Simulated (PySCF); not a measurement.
**H2O: NMR shifts at several levels of theory**

How much do the NMR shifts of H2O (`O`) depend on the level of theory, and what does each level cost?

Programs: PySCF 2.14.0, with density-fitted response routines of our own. Each step states its level of theory. These are calculated values for one molecule in the gas phase, unless marked as measured. Atoms are numbered from 0 throughout.

## Step 1: Starting geometry

3 atoms, charge 0, multiplicity 1; geometry from: GFN2-xTB.

Bonds of the start (Å): O0–H1 0.96, O0–H2 0.96.

## Step 2: NMR shieldings: X3LYP/6-31G-J

Job settings and geometry (Å):

```
{"job": {"kind": "nmr", "xc": "X3LYP", "basis": "6-31G-J", "pop": false}, "charge": 0, "multiplicity": 1}
O      0.004291     0.378521    -0.002555
H     -0.768585    -0.189524    -0.011120
H      0.775774    -0.191535     0.001121
```

With the program's defaults for keys left out, this is: GIAO X3LYP/6-31G-J NMR shielding, non-relativistic, gas phase.

Command:

```sh
> OMP_NUM_THREADS=1 python probes_run.py task.json out
```

One launch serves the whole session: the jobs run in the order shown.

What it wrote:

```text
coarse grid: 2328 points
cycle   1  E = -76.2930117757  dE =  4.946e-02  |g| = 6.984e-01  |ddm| = 1.128e+00
cycle   2  E = -76.2073579147  dE =  8.565e-02  |g| = 9.991e-01  |ddm| = 1.157e+00
cycle   3  E = -76.3845100447  dE = -1.772e-01  |g| = 5.708e-03  |ddm| = 6.985e-01
cycle   4  E = -76.3845176810  dE = -7.636e-06  |g| = 1.261e-03  |ddm| = 8.205e-03
final grid: 21952 points
cycle   5  E = -76.3734764202  dE = -2.498e-05  |g| = 1.051e-03  |ddm| = 8.760e-03
cycle   6  E = -76.3734763736  dE =  4.663e-08  |g| = 1.051e-03  |ddm| = 1.328e-03
cycle   7  E = -76.3734765518  dE = -1.782e-07  |g| = 2.135e-04  |ddm| = 7.453e-04
cycle   8  E = -76.3734765597  dE = -7.956e-09  |g| = 3.554e-06  |ddm| = 1.498e-04
cycle   9  E = -76.3734765597  dE = -5.159e-12  |g| = 4.141e-07  |ddm| = 7.036e-06
converged SCF energy = -76.3734765597

GIAO shielding tensors (ppm)
atom      isotropic    diamagn.    paramagn.     s11        s22        s33       span
  0 O      308.567     388.107     -79.540    283.729    303.161    338.810     55.081
  1 H       32.740      29.772       2.968     26.248     28.109     43.863     17.615
  2 H       32.739      29.770       2.969     26.247     28.108     43.861     17.615
```

Run time: 0.29 s. Hardware: 1 thread of Intel Xeon at 2.30GHz, shared host.

Shifts follow as δ = σ(reference) − σ, with reference shieldings (ppm) from runs at the same level and on the same kind of geometry: ¹⁷O H2O 308.6. The references are single molecules in the gas phase, so shifts against H2O, NH3, PH3, H3PO4 or CFCl3 are not on the usual liquid scales and can be off by tens of ppm. This molecule is itself the reference for ¹⁷O, where its shift is zero by definition. Atoms listed in one row are averaged.

```
 atoms            environment  σ (ppm)  δ (ppm)
H1, H2  hydrogen on an oxygen    32.74        –
    O0   oxygen bonded to 2 H    308.6      0.0
```

## Step 3: NMR shieldings: PW91/6-31G-J

Job settings and geometry (Å):

```
{"job": {"kind": "nmr", "xc": "PW91", "basis": "6-31G-J", "pop": false}, "charge": 0, "multiplicity": 1}
O      0.004291     0.378521    -0.002555
H     -0.768585    -0.189524    -0.011120
H      0.775774    -0.191535     0.001121
```

Method: GIAO PW91/6-31G-J NMR shielding, non-relativistic, gas phase.

What it wrote:

```text
coarse grid: 2328 points
cycle   1  E = -76.2717811095  dE =  1.035e-01  |g| = 7.925e-01  |ddm| = 1.147e+00
cycle   2  E = -76.0076270942  dE =  2.642e-01  |g| = 1.412e+00  |ddm| = 1.739e+00
cycle   3  E = -76.3885363296  dE = -3.809e-01  |g| = 2.222e-02  |ddm| = 1.280e+00
cycle   4  E = -76.3886709997  dE = -1.347e-04  |g| = 4.624e-03  |ddm| = 3.942e-02
cycle   5  E = -76.3886751435  dE = -4.144e-06  |g| = 1.188e-04  |ddm| = 3.637e-03
final grid: 21952 points
cycle   6  E = -76.3745530993  dE = -4.262e-05  |g| = 1.033e-03  |ddm| = 1.199e-02
cycle   7  E = -76.3745531832  dE = -8.393e-08  |g| = 3.997e-04  |ddm| = 9.292e-04
cycle   8  E = -76.3745531721  dE =  1.104e-08  |g| = 5.031e-04  |ddm| = 6.274e-04
cycle   9  E = -76.3745532160  dE = -4.385e-08  |g| = 1.166e-05  |ddm| = 3.184e-04
cycle  10  E = -76.3745532160  dE = -4.181e-11  |g| = 8.842e-07  |ddm| = 1.598e-05
converged SCF energy = -76.3745532160

GIAO shielding tensors (ppm)
atom      isotropic    diamagn.    paramagn.     s11        s22        s33       span
  0 O      306.087     387.484     -81.396    280.737    302.714    334.810     54.073
  1 H       32.845      29.810       3.035     26.408     28.342     43.784     17.376
  2 H       32.844      29.808       3.036     26.407     28.341     43.783     17.375
```

Run time: 0.29 s. Hardware: 1 thread of Intel Xeon at 2.30GHz, shared host.

In short: σ O0 306.1, H1 32.84 ppm (means over like atoms).

## Step 4: NMR shieldings: HF/def2-QZVP

Job settings and geometry (Å):

```
{"job": {"kind": "nmr", "xc": "HF", "basis": "def2-QZVP", "pop": false}, "charge": 0, "multiplicity": 1}
O      0.004291     0.378521    -0.002555
H     -0.768585    -0.189524    -0.011120
H      0.775774    -0.191535     0.001121
```

Method: GIAO HF/def2-QZVP NMR shielding, non-relativistic, gas phase.

What it wrote:

```text
final grid: 21952 points
cycle   1  E = -76.0305719131  dE = -1.489e-01  |g| = 4.400e-01  |ddm| = 8.310e-01
cycle   2  E = -76.0560950889  dE = -2.552e-02  |g| = 2.610e-01  |ddm| = 3.462e-01
cycle   3  E = -76.0664247405  dE = -1.033e-02  |g| = 2.561e-02  |ddm| = 8.860e-02
cycle   4  E = -76.0665752812  dE = -1.505e-04  |g| = 5.788e-03  |ddm| = 2.121e-02
cycle   5  E = -76.0665892713  dE = -1.399e-05  |g| = 1.207e-03  |ddm| = 9.631e-03
cycle   6  E = -76.0665901492  dE = -8.779e-07  |g| = 2.207e-04  |ddm| = 2.508e-03
cycle   7  E = -76.0665901827  dE = -3.355e-08  |g| = 3.728e-05  |ddm| = 3.455e-04
cycle   8  E = -76.0665901836  dE = -8.480e-10  |g| = 4.306e-06  |ddm| = 7.650e-05
converged SCF energy = -76.0665901836

GIAO shielding tensors (ppm)
atom      isotropic    diamagn.    paramagn.     s11        s22        s33       span
  0 O      326.799     381.535     -54.736    301.893    314.551    363.953     62.060
  1 H       30.324      29.781       0.543     22.819     24.042     44.110     21.291
  2 H       30.322      29.778       0.544     22.818     24.042     44.108     21.290
```

It took 0.5 s on 1 thread of Intel Xeon at 2.30GHz, shared host; peak memory 0.31 GiB.

In short: σ O0 326.8, H1 30.32 ppm (means over like atoms).

## Step 5: Nuclear shieldings: LDA/def2-QZVP

Job settings and geometry (Å):

```
{"job": {"kind": "nmr", "xc": "LDA", "basis": "def2-QZVP", "pop": false}, "charge": 0, "multiplicity": 1}
O      0.004291     0.378521    -0.002555
H     -0.768585    -0.189524    -0.011120
H      0.775774    -0.191535     0.001121
```

Method: GIAO LDA/def2-QZVP NMR shielding, non-relativistic, gas phase.

What it wrote:

```text
coarse grid: 2328 points
cycle   1  E = -75.8006869702  dE =  5.702e-02  |g| = 8.089e-01  |ddm| = 8.779e-01
cycle   2  E = -75.3650019007  dE =  4.357e-01  |g| = 1.711e+00  |ddm| = 1.052e+00
cycle   3  E = -75.9142128523  dE = -5.492e-01  |g| = 5.524e-02  |ddm| = 7.764e-01
cycle   4  E = -75.9148882423  dE = -6.754e-04  |g| = 1.186e-02  |ddm| = 3.244e-02
cycle   5  E = -75.9149094473  dE = -2.121e-05  |g| = 2.605e-03  |ddm| = 6.260e-03
cycle   6  E = -75.9149107150  dE = -1.268e-06  |g| = 1.093e-04  |ddm| = 1.174e-03
final grid: 21952 points
cycle   7  E = -75.9117457320  dE = -9.310e-05  |g| = 5.657e-03  |ddm| = 6.693e-02
cycle   8  E = -75.9117320021  dE =  1.373e-05  |g| = 1.071e-02  |ddm| = 5.438e-03
cycle   9  E = -75.9117504396  dE = -1.844e-05  |g| = 5.366e-04  |ddm| = 4.002e-03
cycle  10  E = -75.9117504849  dE = -4.530e-08  |g| = 4.847e-05  |ddm| = 2.404e-04
cycle  11  E = -75.9117504852  dE = -3.760e-10  |g| = 6.890e-06  |ddm| = 2.696e-05
converged SCF energy = -75.9117504852

GIAO shielding tensors (ppm)
atom      isotropic    diamagn.    paramagn.     s11        s22        s33       span
  0 O      333.382     377.448     -44.067    306.085    328.385    365.675     59.590
  1 H       30.578      30.539       0.039     23.310     24.529     43.894     20.584
  2 H       30.576      30.537       0.040     23.309     24.528     43.892     20.582
```

It took 1.4 s on 1 thread of Intel Xeon at 2.30GHz, shared host; peak memory 0.31 GiB.

Key values: σ O0 333.4, H1 30.58 ppm (means over like atoms).

## Step 6: Nuclear shieldings: PBE/def2-QZVP

Job settings and geometry (Å):

```
{"job": {"kind": "nmr", "xc": "PBE", "basis": "def2-QZVP", "pop": false}, "charge": 0, "multiplicity": 1}
O      0.004291     0.378521    -0.002555
H     -0.768585    -0.189524    -0.011120
H      0.775774    -0.191535     0.001121
```

Level: GIAO PBE/def2-QZVP NMR shielding, non-relativistic, gas phase.

What it wrote:

```text
coarse grid: 2328 points
cycle   1  E = -76.2800988819  dE =  6.001e-02  |g| = 7.918e-01  |ddm| = 8.705e-01
cycle   2  E = -75.8662032639  dE =  4.139e-01  |g| = 1.659e+00  |ddm| = 1.062e+00
cycle   3  E = -76.3898333632  dE = -5.236e-01  |g| = 5.356e-02  |ddm| = 7.824e-01
cycle   4  E = -76.3904401874  dE = -6.068e-04  |g| = 1.081e-02  |ddm| = 3.250e-02
cycle   5  E = -76.3904581659  dE = -1.798e-05  |g| = 2.074e-03  |ddm| = 4.574e-03
cycle   6  E = -76.3904589967  dE = -8.308e-07  |g| = 6.670e-05  |ddm| = 1.555e-03
final grid: 21952 points
cycle   7  E = -76.3865664083  dE = -1.096e-04  |g| = 3.658e-03  |ddm| = 6.520e-02
cycle   8  E = -76.3865633375  dE =  3.071e-06  |g| = 5.355e-03  |ddm| = 3.631e-03
cycle   9  E = -76.3865678099  dE = -4.472e-06  |g| = 1.021e-03  |ddm| = 2.368e-03
cycle  10  E = -76.3865679874  dE = -1.776e-07  |g| = 5.920e-05  |ddm| = 4.132e-04
cycle  11  E = -76.3865679879  dE = -4.577e-10  |g| = 1.166e-05  |ddm| = 2.798e-05
converged SCF energy = -76.3865679879

GIAO shielding tensors (ppm)
atom      isotropic    diamagn.    paramagn.     s11        s22        s33       span
  0 O      328.331     379.198     -50.867    299.765    324.155    361.074     61.308
  1 H       31.074      30.948       0.126     23.947     25.328     43.947     20.000
  2 H       31.073      30.945       0.127     23.946     25.327     43.945     19.999
```

It took 1.9 s on 1 thread of Intel Xeon at 2.30GHz, shared host; peak memory 0.37 GiB.

In short: σ O0 328.3, H1 31.07 ppm (means over like atoms).

## Step 7: Shielding tensors: BLYP/def2-QZVP

Job settings and geometry (Å):

```
{"job": {"kind": "nmr", "xc": "BLYP", "basis": "def2-QZVP", "pop": false}, "charge": 0, "multiplicity": 1}
O      0.004291     0.378521    -0.002555
H     -0.768585    -0.189524    -0.011120
H      0.775774    -0.191535     0.001121
```

With the program's defaults for keys left out, this is: GIAO BLYP/def2-QZVP NMR shielding, non-relativistic, gas phase.

What it wrote:

```text
coarse grid: 2328 points
cycle   1  E = -76.3375030840  dE =  7.266e-02  |g| = 8.403e-01  |ddm| = 8.674e-01
cycle   2  E = -75.8267076705  dE =  5.108e-01  |g| = 1.814e+00  |ddm| = 1.129e+00
cycle   3  E = -76.4586297628  dE = -6.319e-01  |g| = 6.564e-02  |ddm| = 8.605e-01
cycle   4  E = -76.4595830964  dE = -9.533e-04  |g| = 1.232e-02  |ddm| = 3.978e-02
cycle   5  E = -76.4596070860  dE = -2.399e-05  |g| = 2.552e-03  |ddm| = 5.931e-03
cycle   6  E = -76.4596083674  dE = -1.281e-06  |g| = 5.897e-05  |ddm| = 1.489e-03
final grid: 21952 points
cycle   7  E = -76.4558336186  dE = -9.805e-05  |g| = 3.175e-03  |ddm| = 6.700e-02
cycle   8  E = -76.4558311741  dE =  2.444e-06  |g| = 4.739e-03  |ddm| = 2.279e-03
cycle   9  E = -76.4558347260  dE = -3.552e-06  |g| = 9.296e-04  |ddm| = 2.059e-03
cycle  10  E = -76.4558348641  dE = -1.381e-07  |g| = 6.845e-05  |ddm| = 3.856e-04
cycle  11  E = -76.4558348647  dE = -5.915e-10  |g| = 9.581e-06  |ddm| = 3.649e-05
converged SCF energy = -76.4558348647

GIAO shielding tensors (ppm)
atom      isotropic    diamagn.    paramagn.     s11        s22        s33       span
  0 O      325.570     380.318     -54.748    296.374    321.435    358.899     62.525
  1 H       31.159      30.852       0.306     24.108     25.529     43.840     19.731
  2 H       31.158      30.850       0.308     24.107     25.528     43.838     19.730
```

Wall time 1.9 s (1 thread of Intel Xeon at 2.30GHz, shared host); peak memory 0.38 GiB.

In short: σ O0 325.6, H1 31.16 ppm (means over like atoms).

(Continued in part 2 of 2.)
